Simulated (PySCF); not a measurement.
Gas-phase reaction: t-C2H2Cl2 + 2 H + Cl2 = 2 CH2Cl2

Computed with PySCF (xtb for GFN2) and rigid-rotor harmonic-oscillator thermochemistry at 1 bar. † marks an energy on the PBE0/def2-TZVP geometry and frequencies; other levels use their own. MP2 freezes the core. 6-31G* has spherical d functions here. Open shells (unrestricted): H (multiplicity 2); the rest are closed-shell singlets. GFN2 has no spin-polarisation term. MP2 isn't extrapolated to the basis-set limit; its ΔH°(298 K) is -597.2 kJ in def2-SVP and -617.0 kJ in def2-TZVPP. The harmonic model lacks anharmonicity and excited electronic states, which grow with temperature; levels with a mode under 35 cm⁻¹ are left out.

| level | ΔE electronic, kJ | ΔH°(298 K), kJ | ΔS°(298 K), J/K | ΔG°(1200 K), kJ |
|---|---|---|---|---|
| GFN2-xTB | -676 | -631 | -202 | -368 |
| HF/6-31G* | -606 | -551 | -202 | -284 |
| MP2/def2-TZVPP† | -667 | -617 | -202 | -352 |
| PBE/def2-SVP | -649 | -602 | -203 | -336 |
| PBE0/def2-SVP† | -672 | -622 | -202 | -356 |
ΔH° is lowest at GFN2-xTB and highest at HF/6-31G*. No reference value is set beside these.
